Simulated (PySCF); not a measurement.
The geometry is a symmetric top (two equal second moments of its nuclear charge) and had no frequency check at the DFT level, so a distortion to lower symmetry isn't ruled out.

Delta-SCF ions had no search for a lower state. Excitations are Tamm–Dancoff values on a coarser integration grid. The basis has no diffuse functions, so Rydberg states are missing or too high.

Cartesian coordinates (Å):
```xyz
24

C     -4.7673     1.3512    -0.0075
C     -4.2901     2.4795    -0.0069
C     -3.4531     3.5538    -0.0057
C     -2.4756     4.2924    -0.0042
C     -1.2136     4.8042    -0.0023
C      0.0022     4.9551    -0.0004
C      1.3511     4.7673     0.0017
C      2.4795     4.2900     0.0035
C      3.5537     3.4530     0.0052
C      4.2923     2.4755     0.0064
C      4.8041     1.2135     0.0073
C      4.9551    -0.0023     0.0077
C      4.7674    -1.3511     0.0075
C      4.2902    -2.4795     0.0068
C      3.4531    -3.5538     0.0056
C      2.4756    -4.2924     0.0042
C      1.2136    -4.8042     0.0023
C     -0.0022    -4.9550     0.0004
C     -1.3511    -4.7672    -0.0017
C     -2.4794    -4.2900    -0.0035
C     -3.5537    -3.4530    -0.0052
C     -4.2923    -2.4755    -0.0064
C     -4.8042    -1.2135    -0.0073
C     -4.9551     0.0023    -0.0077
```
Charge 0, spin multiplicity 1.

Question: Predict the T1 excitation (TDA), HOMO, vertical ionisation energy (Delta-SCF), vertical electron affinity (Delta-SCF), S1 excitation (TDA), total energy, S1–T1 gap (TDA) and HOMO–LUMO gap from PySCF with PBE0-D3(BJ)/def2-SVP // CAM-B3LYP-D3(BJ)/def2-SVP.

Answer: 
```
Quantity                                       Value
--------------------------------------  ------------
T1 excitation (TDA)                          1.35 eV
HOMO                                        -6.51 eV
vertical ionisation energy (Delta-SCF)       7.63 eV
vertical electron affinity (Delta-SCF)       2.82 eV
S1 excitation (TDA)                          1.67 eV
total energy                            -912.0781 Ha
S1–T1 gap (TDA)                              0.31 eV
HOMO–LUMO gap                                2.58 eV
```
